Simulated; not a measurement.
# FHMgO: relaxed scan of one distance in Python

Wanted for FHMgO: a relaxed scan of one distance. SMILES: [OH][Mg][F].

All numbers are computed with an electronic-structure code, driven from Python. Level of theory: PBE0/def2-SVP.

### Step 1. The system

Bond lengths: O1–Mg2 1.952 Å, Mg2–F3 1.952 Å, O1–H4 1.031 Å. Angles: O1–Mg2–F3 179.4°, Mg2–O1–H4 108.2°.

The script holds or builds the structure itself.

### Step 2. The script

The input, run_relaxed_scan.py:

```python
'''Relaxed scan of one distance in FHMgO.'''

import dft as az
from ase import Atoms
import numpy as np


def main() -> None:
    atoms = Atoms(['O', 'Mg', 'F', 'H'], positions=[
        (-0.336, 1.2698, -0.4543),
        (-0.1412, -0.6155, 0.0139),
        (0.072, -2.5006, 0.4725),
        (0.4607, 1.7859, -0.0525),
    ])
    molecule = az.Crystal.molecule_from_ase(atoms)

    calc = molecule.calculation()
    calc = calc.basis(gaussian='def2-SVP')
    calc = calc.functional('pbe0')
    symbols = [site.symbol for site in molecule.cartesian_sites]
    pairs = [(0, 1), (0, 3), (1, 2)]
    print('held (A)   E (eV)        ', '  '.join(f'{symbols[i]}{i}-{symbols[j]}{j}' for i, j in pairs))
    for length in [1.8, 1.95, 2.11, 2.34, 2.64]:
        data = calc.relax(constraints=[az.DistanceConstraint((0, 1), at=length)], force_tolerance=0.02, max_steps=60).run(threads=1, backend='cpu').report
        xyz = np.array(data['positions_ang'])
        print(f'{length:6.2f} {data["free_energy_ev"]:14.5f}  ', '  '.join(f'{np.linalg.norm(xyz[i] - xyz[j]):.3f}' for i, j in pairs))


if __name__ == '__main__':
    main()
```

### Step 3. The input behind the calls

The engine receives this input (first run):

```yaml
crystal:
  periodic: [false, false, false]
  atoms:
    - { symbol: O, position_ang: [-0.336, 1.2698, -0.4543] }
    - { symbol: Mg, position_ang: [-0.1412, -0.6155, 0.0139] }
    - { symbol: F, position_ang: [0.072, -2.5006, 0.4725] }
    - { symbol: H, position_ang: [0.4607, 1.7859, -0.0525] }
basis:
  gaussian:
    orbitals: def2-SVP
hamiltonian:
  xc: pbe0
relax:
  f_tol: 0.02
  max_steps: 60
  constraints:
    - { distance: [0, 1], at: 1.8 }
```

### Step 4. Launch

The run is started by

```sh
$ python run_relaxed_scan.py
```

Log:

```text
held (A)   E (eV)         O0-Mg1  O0-H3  Mg1-F2
DeckWarning: relax.constraints: the input's atoms, or those drawn, lie off the distances that are held; a relaxation that starts there is brought onto them ahead of its first SCF, by positions alone, an atom by 7.62e-2 Å at the most. With the symmetry detection on, the symmetry is detected on the input's atoms as so brought (as typed, where only the drawn atoms reach the distances), and notices that speak of the structure as typed mean those atoms
  1.80   -10214.07419   1.800  0.953  1.759
  1.95   -10213.85873   1.950  0.960  1.756
  2.11   -10213.42918   2.110  0.964  1.754
  2.34   -10212.65853   2.340  0.967  1.752
  2.64   -10211.64493   2.640  0.968  1.750
```

(Warnings from the package without file and line, repeats left out.)

Run time: 77 s. Hardware: 1 thread of Arm Neoverse N1, shared host; peak memory 0.2 GiB.

### Step 5. Run by run

One row for each of the 5 runs:

```tsv
run	distance (Å)	energy from run 1 (eV)	SCF cycles in all	CPU time (s)
1	1.80	0.0000	84	21
2	1.95	0.2155	64	14
3	2.11	0.6450	65	14
4	2.34	1.4157	58	12
5	2.64	2.4293	74	16
```

### Step 6. Path of the relaxation of run 1

Step by step:

| step | E - E(step 1) (eV) | largest force component (eV/Å) |
| --- | --- | --- |
| 1 | 0.0000 | 3.2310 |
| 2 | -0.6598 | 1.5408 |
| 3 | -0.7678 | 0.8369 |
| 4 | -0.7922 | 0.1936 |
| 5 | -0.8124 | 0.5346 |
| 6 | -0.8189 | 0.7573 |
| 7 | -0.8235 | 0.9952 |
| 8 | -0.8375 | 0.0656 |
| 9 | -0.8375 | 0.0027 |

Step 1 is the start.

Before: Bond lengths: O1–Mg2 1.952 Å, Mg2–F3 1.952 Å, O1–H4 1.031 Å. Angles: O1–Mg2–F3 179.4°, Mg2–O1–H4 108.2°.

After: Bond lengths: O1–Mg2 1.800 Å, Mg2–F3 1.759 Å, O1–H4 0.953 Å. Angles: O1–Mg2–F3 177.6°, Mg2–O1–H4 151.0°.

### Step 7. How the relaxation of run 5 went

Step by step:

```
step  E - E(step 1) (eV)  largest force component (eV/Å)
   1              0.0000                          4.4248
   2             -0.1830                          2.3268
   3             -0.2504                          1.5195
   4             -0.2357                          1.4735
   5             -0.3199                          0.2350
   6             -0.3208                          0.0663
   7             -0.3208                          0.0033
```

Step 1 is the start. Step 4 was tried and not accepted.

Before: Bond lengths: O1–Mg2 1.952 Å, Mg2–F3 1.952 Å, O1–H4 1.031 Å. Angles: O1–Mg2–F3 179.4°, Mg2–O1–H4 108.2°.

After: Bond lengths: Mg2–F3 1.750 Å, O1–H4 0.968 Å.

### Step 8. Summary of results

| quantity | value |
| --- | --- |
| runs compared | 5 |
| range of energy | 2.429 eV |
| lowest point, distance (Å) | 1.80 |

The lowest point is at the first value of the scan; the highest lies 2.429 eV above it. The distance scanned is the script's pair 0, 1. Run 1: After 8 moves the largest shift is 0.347 Å, of atom 1 (O). Run 5: After 5 moves the largest shift is 0.352 Å, of atom 2 (Mg). The energies are electronic: no zero-point or thermal terms, and the basis set is short of its limit.
